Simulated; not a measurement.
**Nudged elastic band run: BH4OSi, charge -1**

input.yaml

```yaml
crystal:
  periodic: [false, false, false]
  atoms:
    - { symbol: O, position_ang: [-1.783967, -1.260938, 0.607707] }
    - { symbol: B, position_ang: [-0.537872, -1.263694, 0.221319] }
    - { symbol: Si, position_ang: [0.364677, 0.674346, -0.135103] }
    - { symbol: H, position_ang: [0.217971, -2.22476, 0.018403] }
    - { symbol: H, position_ang: [1.846071, 0.923258, -0.55434] }
    - { symbol: H, position_ang: [0.255154, 1.647324, 1.06279] }
    - { symbol: H, position_ang: [-0.362024, 1.504474, -1.220765] }
total_charge: -1
basis:
  gaussian: { orbitals: "6-31G" }
hamiltonian:
  xc: pbe
  dispersion: d4
neb:
  order_check: false
  images: 5
  f_tol: 0.05
  max_iterations: 60
  initial_path: linear
  final_atoms:
    - { symbol: O, position_ang: [-1.0696427, -1.81504406, -0.85345338] }
    - { symbol: B, position_ang: [-0.53091148, -1.27008757, 0.20240265] }
    - { symbol: Si, position_ang: [0.30696859, 0.71326192, -0.04583758] }
    - { symbol: H, position_ang: [-0.41677393, -1.728481, 1.34856829] }
    - { symbol: H, position_ang: [1.44836361, 0.78222477, -1.08956262] }
    - { symbol: H, position_ang: [0.93496865, 1.57421369, 1.09317821] }
    - { symbol: H, position_ang: [-0.67296275, 1.74392225, -0.65528457] }
```

Launched with:

```bash
$ dft run input.yaml --threads 1 --pin off --max-ram 2048MiB --backend cpu --events-out ev --progress --plain --runs-dir out
```

Output, in part (warnings, iteration lines, the closing report on the highest movable image, with atoms numbered from 0):

```
NEB end point (image 0): max|allowed force component| = 3.141e-3 eV/Å (the criterion of neb.relax_end_points is 1.000e-2)
NEB end point (image 6): max|allowed force component| = 6.508e-3 eV/Å (the criterion of neb.relax_end_points is 1.000e-2)
NEB iter   1: max|band force component| = 4.315e1 eV/Å  barrier→ = 7.3546 eV  barrier← = 7.3545 eV  Δτ_max = 0.1974 Å  (152 SCF iters)
NEB iter   2: max|band force component| = 5.196e0 eV/Å  barrier→ = 1.0108 eV  barrier← = 1.0107 eV  Δτ_max = 0.1946 Å  (142 SCF iters)
NEB iter   3: max|band force component| = 2.522e0 eV/Å  barrier→ = 0.3515 eV  barrier← = 0.3514 eV  Δτ_max = 0.1954 Å  (135 SCF iters)
NEB iter   4: max|band force component| = 1.109e0 eV/Å  barrier→ = 0.1628 eV  barrier← = 0.1628 eV  Δτ_max = 0.0820 Å  (136 SCF iters)
NEB iter   5: max|band force component| = 5.727e-1 eV/Å  barrier→ = 0.0735 eV  barrier← = 0.0735 eV  Δτ_max = 0.0854 Å  (121 SCF iters)
NEB iter   6: max|band force component| = 3.288e-1 eV/Å  barrier→ = 0.0264 eV  barrier← = 0.0264 eV  CI = image 3  Δτ_max = 0.0870 Å  (128 SCF iters)
NEB iter   7: max|band force component| = 2.704e-1 eV/Å  barrier→ = 0.0179 eV  barrier← = 0.0178 eV  CI = image 2  Δτ_max = 0.0480 Å  (126 SCF iters)
NEB iter   8: max|band force component| = 2.089e-1 eV/Å  barrier→ = 0.0145 eV  barrier← = 0.0144 eV  CI = image 3  Δτ_max = 0.0452 Å  (124 SCF iters)
NEB iter   9: max|band force component| = 6.651e-2 eV/Å  barrier→ = 0.0123 eV  barrier← = 0.0122 eV  CI = image 3  Δτ_max = 0.0417 Å  (113 SCF iters)
NEB iter  10: max|band force component| = 9.583e-2 eV/Å  barrier→ = 0.0095 eV  barrier← = 0.0095 eV  CI = image 3  Δτ_max = 0.0210 Å  (117 SCF iters)
NEB iter  11: max|band force component| = 1.453e-1 eV/Å  barrier→ = 0.0086 eV  barrier← = 0.0086 eV  CI = image 3  Δτ_max = 0.0105 Å  (120 SCF iters)
NEB iter  12: max|band force component| = 6.833e-2 eV/Å  barrier→ = 0.0083 eV  barrier← = 0.0082 eV  CI = image 3  Δτ_max = 0.0209 Å  (112 SCF iters)
NEB iter  13: max|band force component| = 7.992e-2 eV/Å  barrier→ = 0.0078 eV  barrier← = 0.0078 eV  CI = image 3  Δτ_max = 0.0104 Å  (109 SCF iters)
NEB iter  14: max|band force component| = 3.210e-2 eV/Å  barrier→ = 0.0077 eV  barrier← = 0.0076 eV  CI = image 3  Δτ_max = 0.0000 Å  (205 SCF iters)
Total energy: -10658.02876367 eV, -391.6753327934 hartree
Atom 0 at    -1.647564    -1.646143    -0.437570 Å, force    -0.003882    -0.005325    -0.008454 eV/Å
Atom 1 at    -0.525361    -1.286968     0.117684 Å, force    -0.011085     0.032101     0.004094 eV/Å
Atom 2 at     0.267174     0.725751    -0.088044 Å, force    -0.001688    -0.015515    -0.000026 eV/Å
Atom 3 at     0.245147    -1.961813     0.821155 Å, force     0.017753    -0.011159     0.006356 eV/Å
Atom 4 at     1.687870     0.873003    -0.702365 Å, force     0.000386     0.000046    -0.000061 eV/Å
Atom 5 at     0.487180     1.536026     1.220478 Å, force    -0.000418    -0.002753     0.001121 eV/Å
Atom 6 at    -0.514435     1.760154    -0.931326 Å, force    -0.001065     0.002605    -0.003030 eV/Å
Dipole moment:     0.282834     0.339451     0.054371 e Å
```

The run converged. The top lies less than 8 meV above the higher end, about what the thresholds resolve: that end is a shoulder or a very shallow well. Another band between the same ends (5 images) ends at a top of the same energy, where a vibrational analysis finds 1 clearly imaginary mode. Limits of this set-up: no polarisation functions, an anion without diffuse functions, the dipole of an ion depends on the origin.

Final band (atoms are numbered from 1 in the order of the input):

```tsv
image	path coordinate (Å)	energy (eV)	dihedral O1–B2–Si3–H6 (°)
0	0.00	0.000	54
1	0.49	0.002	75
2	0.99	0.006	97
3	1.48	0.008	121
4	1.94	0.006	141
5	2.39	0.003	160
6	2.85	0.000	177
```

Time of the run: 70 s on 1 thread of Arm Neoverse V2, with other jobs on the host, peak memory 0.086 GiB.
